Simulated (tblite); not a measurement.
C5H7N (charge +1 and doublet state).
Atom-mapped SMILES: `[CH3:1][N:2]1[CH:3]=[CH:4][CH:5][CH+:6]1` (hydrogens: H7, H8, H9 on C1; H10 on C3; H11 on C4; H12 on C5; H13 on C6)

A start from a force field or distance geometry was refined with GFN2-xTB geometry optimisation, gas phase in tblite. Values at the start:

```
 coordinate    start
      C1–N2  1.460 Å
      C1–H7  1.096 Å
      N2–C3  1.391 Å
      N2–C6  1.371 Å
      C3=C4  1.360 Å
     C3–H10  1.074 Å
      C4–C5  1.436 Å
     C4–H11  1.083 Å
      C5–C6  1.434 Å
   C1–N2–C3   124.5°
   C1–N2–C6   126.1°
   N2–C3–C4   110.8°
   C3–N2–C6   109.2°
   C3–C4–C5   105.6°
C1–N2–C3–C4    -176°
C1–N2–C6–C5     177°
C3–C4–C5–C6       1°
C4–C5–C6–N2      -1°
```

Task: How do these coordinates change at the GFN2-xTB level?

Result: 
```tsv
coordinate	GFN2-xTB (Å or °)	change
N2–C6	1.312	-0.059
C4–C5	1.389	-0.047
C1–N2	1.429	-0.031
C3=C4	1.381	+0.021
N2–C3	1.402	+0.011
C4–H11	1.072	-0.011
C5–C6	1.442	+0.008
C1–H7	1.088	-0.008
C3–H10	1.076	+0.002
C1–N2–C6	128.5	+2.4
N2–C3–C4	109.1	-1.7
C1–N2–C3	122.9	-1.6
C3–C4–C5	106.8	+1.2
C3–N2–C6	108.6	-0.6
C1–N2–C3–C4	180	-4
C1–N2–C6–C5	180	+3
C3–C4–C5–C6	0	-1
C4–C5–C6–N2	0	+1
```

The energy falls by 17.2 kJ/mol over 53 L-BFGS steps, the largest force on an atom goes from 2.35 to 0.008 eV/Å, and the atoms move by 0.225 Å rms after alignment. The bond that changes most is N2–C6 (ends: nitrogen bonded to 3 C; carbon bonded to C, N and H), which shortens by 0.059 Å. Bonds longer at the end by more than 0.005 Å: 4 of 13; shorter: 5. Among the dihedrals that turn most is H8–C1–N2–C6, from -89° to -120°. Rotational constants go from 8591, 3500, 2527 to 8945, 3542, 2578 MHz.

Hardware: Arm Neoverse V1, one thread, no GPU, on a shared host. Cost: 0.23 s of wall time.

Its GFN2-xTB frequencies are all real (lowest 130 cm⁻¹). 2 starts were optimised and ended at 0.00 and 0.88 kcal/mol (GFN2-xTB); the lowest of these is shown.

These are computed values.
